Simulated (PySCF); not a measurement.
C2H6OS, charge -1, doublet, at the geometry of the source list (a state made from the parent by changing its charge; the spin is typed, not shown lowest), atoms displaced at random by about 0.08 Å a coordinate; PySCF with PBE/6-31G, gradient.

Input for PySCF:
```python
from pyscf import gto, scf, dft

mol = gto.M(
    atom='''
C    -1.383433    0.032966   -0.533621
S     0.031010   -1.063953    0.184512
C     1.439418    0.128233    0.081758
O    -0.331211   -1.233365    1.590354
H    -2.334628   -0.349488   -0.465476
H    -1.123409    0.461243   -1.426546
H    -1.263395    1.104040    0.025423
H     1.038873    0.948538    0.647008
H     2.335142   -0.573979    0.603705
H     1.632984    0.279829   -0.931191
''',
    basis='6-31g',
    charge=-1,
    spin=1,
    verbose=3,
)

mf = dft.UKS(mol)
mf.xc = 'pbe'
mf.kernel()
g = mf.nuc_grad_method()
grad = g.kernel()
```

Output, abridged:

```
SCF not converged.
SCF energy = -552.505087140091 after 50 cycles  <S^2> = 0.75167417  2S+1 = 2.0016735
--------------- UKS gradients ---------------
         x                y                z
0 C    -0.0304126832    -0.0700273552    -0.0620490376
1 S    -0.0676582351     0.0399158818     0.2334526792
2 C    -0.0143536881     0.0360087461    -0.0344871429
3 O     0.0706490831     0.0212405097    -0.2327004231
4 H     0.0625530765     0.0273722991    -0.0013750495
5 H    -0.0172758121    -0.0038697983     0.0681969149
6 H     0.0119696294     0.0145242768    -0.0052539440
7 H    -0.0058979805    -0.0248000136    -0.0106437471
8 H     0.0027186005    -0.0263435063     0.0058441306
9 H    -0.0122678299    -0.0140147436     0.0389848119
----------------------------------------------
```

The run did not converge; its last values are not results.
